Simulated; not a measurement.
Input:

Input:
```yaml
crystal:
  periodic: [false, false, false]
  atoms:
    - {symbol: Li, position_ang: [0.41049613, 0.14405585, -0.59871685]}
    - {symbol: H, position_ang: [-0.34738664, -0.15107262, 0.53822293]}
basis:
  gaussian:
    orbitals: def2-TZVP
hamiltonian:
  xc: b3lyp
  dispersion: d3bj
magnetization: {spin_polarized: true, initial_magnetization: 2}
relax: {f_tol: 0.002, max_steps: 150}
```

Question: Which total energy does the run end on?

Answer: -7.99494 Eh (B3LYP-D3(BJ)/def2-TZVP). The run is on the triplet, not the singlet ground state of LiH. The triplet has no chemical bond and the atoms move far apart during the relaxation, so this is essentially the energy of separate Li and H atoms. The basis has 20 functions.
